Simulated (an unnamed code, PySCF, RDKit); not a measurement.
Noncovalent pair: H2O (SMILES O) (first 3 atoms) with CH4O (SMILES CO); geometry from B3LYP-D3(BJ)/def2-TZVP, rigid monomers moved along the line of their centres of mass till O1···H9 is 3.44 Å.
(charge 0, multiplicity 1):
```xyz
9

O      0.145    -0.008    -0.153
H     -0.323    -0.706    -0.624
H     -0.146     0.819    -0.552
C      0.633    -0.324     4.974
O     -0.533    -0.136     4.196
H      1.135    -1.274     4.750
H      0.329    -0.340     6.021
H      1.359     0.488     4.841
H     -0.280    -0.121     3.260
```

Interaction energies are E(AB) − E(A) − E(B) at the monomers' geometry in the complex; basis-set methods are counterpoise corrected.

Correlated levels freeze the cores. Rows in 6-31G* carry no dispersion term and start afresh at each structure (6-31G* with six Cartesian d functions). MP2/6-31G* freezes PySCF's default core.

Codes used: the unnamed code with Gaussian orbitals; PySCF for 6-31G* rows, the dispersion terms; RDKit for the force fields. Values without a source in brackets are computed.

```tsv
level	interaction energy (kJ/mol)
MMFF94	-6.2
PBE/def2-TZVPPD	-5.6
PBE0/def2-TZVPPD	-5.6
PBE0-D4/def2-TZVPPD	-6.0
wB97X-V/def2-TZVPPD	-5.9
wB97M-V/def2-TZVPPD	-5.9
MP2/6-31G*	(withheld)
MP2/aug-cc-pVDZ	-5.8
SCS-MP2/aug-cc-pVDZ	-5.6
```

Q: Some entries are withheld; supply them.

A: 
- MP2/6-31G*, interaction energy (kJ/mol): -6.7
